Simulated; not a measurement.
Born–Oppenheimer molecular dynamics of CH$_{5}$B (7 atoms, charge 0, multiplicity 1). It starts from a relaxed structure.

Computed with RKS PBE-D4/def2-SVP.

- ensemble: NVT, Nosé–Hoover chain
- time step: 0.5 fs
- steps asked: 150
- set temperature: 300 K
- thermostat: time constant 100 fs, chain length 3 (defaults)
- seed: 51521

Frames 1 fs apart, positions in Å, forces in eV/Å.

Velocities at 40.0 fs (Å/ps):

```
B -1.10 -4.59 0.68
C -0.95 -0.11 0.55
H 1.22 8.33 -6.96
H 8.80 2.91 -1.50
H 10.35 14.25 -4.42
H -10.50 5.32 5.69
H 13.36 19.76 -6.72
```

```xyz
7
Properties=species:S:1:pos:R:3:forces:R:3 time_fs=40.0 energy_less_start_eV=0.120 T=128
B -0.260 -0.859 0.066 0.58 0.33 -0.69
C 0.143 0.669 0.025 -0.58 0.00 0.97
H 0.283 -1.744 0.700 0.01 0.21 0.46
H -0.931 -1.296 -0.855 -0.32 0.14 0.08
H 0.632 1.173 0.923 -0.29 -0.60 -0.80
H 0.880 0.577 -0.804 0.35 0.12 -0.14
H -0.656 1.337 -0.386 0.24 -0.21 0.12
7
Properties=species:S:1:pos:R:3:forces:R:3 time_fs=41.0 energy_less_start_eV=0.135 T=105
B -0.261 -0.864 0.067 0.57 0.70 -0.74
C 0.142 0.669 0.026 -0.70 0.15 1.10
H 0.284 -1.734 0.696 0.11 0.02 0.59
H -0.923 -1.293 -0.856 -0.40 0.08 0.00
H 0.641 1.184 0.915 -0.33 -0.68 -0.79
H 0.871 0.582 -0.799 0.55 0.05 -0.34
H -0.641 1.356 -0.392 0.21 -0.32 0.17
7
Properties=species:S:1:pos:R:3:forces:R:3 time_fs=42.0 energy_less_start_eV=0.136 T=104
B -0.261 -0.868 0.066 0.55 1.00 -0.77
C 0.140 0.669 0.028 -0.72 0.12 0.92
H 0.286 -1.725 0.697 0.17 -0.12 0.66
H -0.920 -1.288 -0.858 -0.44 0.02 -0.05
H 0.646 1.189 0.899 -0.26 -0.63 -0.56
H 0.868 0.589 -0.798 0.59 -0.02 -0.39
H -0.625 1.372 -0.396 0.12 -0.37 0.18
7
Properties=species:S:1:pos:R:3:forces:R:3 time_fs=43.0 energy_less_start_eV=0.126 T=120
B -0.261 -0.871 0.065 0.55 1.17 -0.75
C 0.138 0.669 0.030 -0.62 -0.08 0.42
H 0.290 -1.717 0.704 0.17 -0.17 0.65
H -0.921 -1.284 -0.859 -0.44 -0.03 -0.06
H 0.650 1.188 0.878 -0.09 -0.46 -0.14
H 0.870 0.595 -0.800 0.47 -0.07 -0.27
H -0.607 1.384 -0.399 -0.04 -0.35 0.15
7
Properties=species:S:1:pos:R:3:forces:R:3 time_fs=44.0 energy_less_start_eV=0.118 T=132
B -0.260 -0.872 0.064 0.56 1.20 -0.68
C 0.135 0.669 0.033 -0.44 -0.41 -0.26
H 0.296 -1.710 0.717 0.10 -0.12 0.55
H -0.926 -1.280 -0.861 -0.40 -0.05 -0.02
H 0.652 1.183 0.856 0.16 -0.22 0.38
H 0.877 0.600 -0.804 0.24 -0.12 -0.05
H -0.590 1.393 -0.400 -0.23 -0.27 0.08
7
Properties=species:S:1:pos:R:3:forces:R:3 time_fs=45.0 energy_less_start_eV=0.122 T=127
B -0.259 -0.873 0.061 0.58 1.10 -0.57
C 0.132 0.669 0.036 -0.23 -0.73 -0.91
H 0.303 -1.705 0.736 -0.01 0.01 0.36
H -0.935 -1.276 -0.864 -0.31 -0.06 0.07
H 0.656 1.175 0.837 0.40 0.02 0.85
H 0.885 0.605 -0.809 -0.02 -0.16 0.20
H -0.575 1.399 -0.401 -0.41 -0.17 0.01
7
Properties=species:S:1:pos:R:3:forces:R:3 time_fs=46.0 energy_less_start_eV=0.129 T=118
B -0.257 -0.873 0.059 0.57 0.92 -0.43
C 0.129 0.668 0.038 0.04 -0.88 -1.29
H 0.309 -1.699 0.758 -0.15 0.16 0.13
H -0.947 -1.273 -0.865 -0.19 -0.06 0.17
H 0.664 1.168 0.826 0.50 0.14 1.08
H 0.894 0.607 -0.812 -0.23 -0.19 0.38
H -0.563 1.403 -0.401 -0.53 -0.09 -0.04
7
Properties=species:S:1:pos:R:3:forces:R:3 time_fs=47.0 energy_less_start_eV=0.125 T=124
B -0.255 -0.872 0.055 0.52 0.73 -0.27
C 0.125 0.666 0.039 0.37 -0.78 -1.29
H 0.314 -1.692 0.782 -0.27 0.29 -0.09
H -0.960 -1.270 -0.865 -0.07 -0.06 0.27
H 0.677 1.161 0.826 0.37 0.07 0.98
H 0.901 0.608 -0.812 -0.36 -0.21 0.46
H -0.557 1.407 -0.402 -0.57 -0.05 -0.05
7
Properties=species:S:1:pos:R:3:forces:R:3 time_fs=48.0 energy_less_start_eV=0.113 T=144
B -0.253 -0.870 0.052 0.43 0.55 -0.12
C 0.122 0.664 0.039 0.70 -0.45 -0.97
H 0.317 -1.682 0.805 -0.35 0.38 -0.29
H -0.975 -1.268 -0.863 0.04 -0.05 0.34
H 0.693 1.156 0.834 0.07 -0.13 0.61
H 0.904 0.607 -0.807 -0.38 -0.22 0.43
H -0.556 1.410 -0.403 -0.52 -0.07 -0.01
7
Properties=species:S:1:pos:R:3:forces:R:3 time_fs=49.0 energy_less_start_eV=0.101 T=161
B -0.249 -0.868 0.048 0.30 0.41 0.03
C 0.120 0.662 0.038 0.93 -0.04 -0.51
H 0.316 -1.669 0.825 -0.37 0.39 -0.42
H -0.989 -1.266 -0.857 0.14 -0.06 0.38
H 0.710 1.149 0.848 -0.30 -0.35 0.15
H 0.903 0.604 -0.798 -0.29 -0.20 0.30
H -0.560 1.413 -0.405 -0.39 -0.16 0.08
7
Properties=species:S:1:pos:R:3:forces:R:3 time_fs=50.0 energy_less_start_eV=0.097 T=170
B -0.246 -0.866 0.045 0.13 0.34 0.16
C 0.118 0.659 0.037 0.98 0.33 -0.05
H 0.311 -1.651 0.841 -0.34 0.34 -0.48
H -1.001 -1.265 -0.848 0.20 -0.07 0.36
H 0.723 1.139 0.864 -0.61 -0.50 -0.24
H 0.900 0.599 -0.787 -0.12 -0.18 0.08
H -0.568 1.414 -0.405 -0.23 -0.26 0.17
7
Properties=species:S:1:pos:R:3:forces:R:3 time_fs=51.0 energy_less_start_eV=0.094 T=175
B -0.243 -0.863 0.042 -0.06 0.32 0.26
C 0.117 0.657 0.036 0.86 0.57 0.32
H 0.304 -1.631 0.853 -0.26 0.21 -0.46
H -1.012 -1.265 -0.835 0.22 -0.09 0.30
H 0.731 1.124 0.878 -0.80 -0.54 -0.48
H 0.896 0.592 -0.774 0.10 -0.14 -0.18
H -0.578 1.412 -0.404 -0.07 -0.34 0.24
```

Of the whole run (75 fs, mean temperature of the second half 164 K): The conserved energy stayed within 0.13 meV per atom of its start (net change 0.11 meV per atom), so the integration is sound. The mean temperature of the second half is 45 % below the set value. A run of 0.075 ps of so small a system gives no equilibrium averages.

The run took 4.2 min on 1 thread of AMD EPYC (Zen 3), with other jobs on the host, peak memory 0.1 GiB.
